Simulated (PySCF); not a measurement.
Species: C4H8O.
SMILES with atom numbers: `[CH3:1][CH:2]([CH3:3])[CH:4]=[O:5]` (hydrogens: H6, H7, H8 on C1; H9 on C2; H10, H11, H12 on C3; H13 on C4)

Computed geometry: GFN2-xTB, gas phase.

(1) List the bond lengths, angles and torsions at this level.

Answers

(1) 
```tsv
bond	length (Å)	order
C1–C2, C2–C3	1.530	single
C2–C4	1.505	single
C4=O5	1.198	double
C1–H6 and 5 like bonds	1.088	single
C2–H9	1.094	single
C4–H13	1.110	single
```

Bonds in one row agree within 0.01 Å and their mean is given. Orders are formal, as drawn. A selection of angles:
```tsv
angle	degrees
C2–C1–H6	110.0
C2–C1–H8	110.7
H6–C1–H7	108.4
H6–C1–H8	108.5
C1–C2–C3	110.8
C1–C2–C4	109.3
C1–C2–H9	109.8
C4–C2–H9	108.7
C2–C4–O5	125.8
C2–C4–H13	113.2
O5–C4–H13	121.1
```

Dihedral angles: C1–C2–C4–O5 122° (anticlinal). The mirror-image conformer, all signs reversed, is as good.

The 3 C–C bonds span 1.505 Å (C2–C4, drawn single) to 1.530 Å (C2–C3, drawn single), a spread of 0.025 Å.

Point group: near Cs, missed by 0.10 Å at most; the miss may be what the optimiser left on a soft mode. Whether it is a minimum is left open (no frequencies). One conformer, not necessarily the lowest.

The TDDFT CAM-B3LYP/def2-SVPD run behind this (13 atoms in its input) took 14 s of wall time on one thread (processor not recorded).
